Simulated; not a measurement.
in.yaml

```yaml
crystal:
  periodic: [false, false, false]
  atoms:
    - {symbol: B, position_ang: [0.000000, -0.091982, 0.314337]}
    - {symbol: Al, position_ang: [0.000000, -0.033351, -1.805038]}
    - {symbol: H, position_ang: [0.000000, 0.125333, 1.490702]}
basis:
  gaussian: {orbitals: cc-pVDZ}
magnetization: {spin_polarized: true, initial_magnetization: 1}
hamiltonian: {xc: {name: PBE}}
output: {orbitals: {seedname: orbitals}}
```

```sh
$ dft run in.yaml --threads 1 --pin off --events-out ev --progress --plain --max-ram 2393MiB
```

Output:

```
465 factors; their error is unknown
mean field evaluation 1: about -7276.8205 eV, gradient 1.9e1 eV
mean field evaluation 2: about -7267.7189 eV, gradient 3.0e1 eV
mean field evaluation 4: about -7280.3511 eV, gradient 1.2e0 eV
mean field evaluation 8: about -7280.3650 eV, gradient 4.1e-1 eV
mean field evaluation 16: about -7280.3948 eV, gradient 8.8e-3 eV
mean field evaluation 32: about -7280.3076 eV, gradient 1.7e0 eV
mean field evaluation 64: about -7280.3499 eV, gradient 4.4e-1 eV
mean field evaluation 96: about -7280.3890 eV, gradient 1.0e-1 eV
mean field evaluation 128: about -7279.7390 eV, gradient 3.4e-1 eV
mean field -7280.39481259 eV, -267.5495745338 hartree, gradient 2.2e-6 eV, S^2 1.144157; 13 other end points of the search recorded, 0 dependent functions left out
reference -7280.39484325 eV, -267.5495756606 hartree; 10, 9 occupied and 27, 28 virtual orbitals, 465 factors
Total energy: -7280.39484325 eV, -267.5495756606 hartree
```

Ran on 1 thread of Intel Xeon, shared host: 6.5 s wall, 0.1 GiB peak host memory.
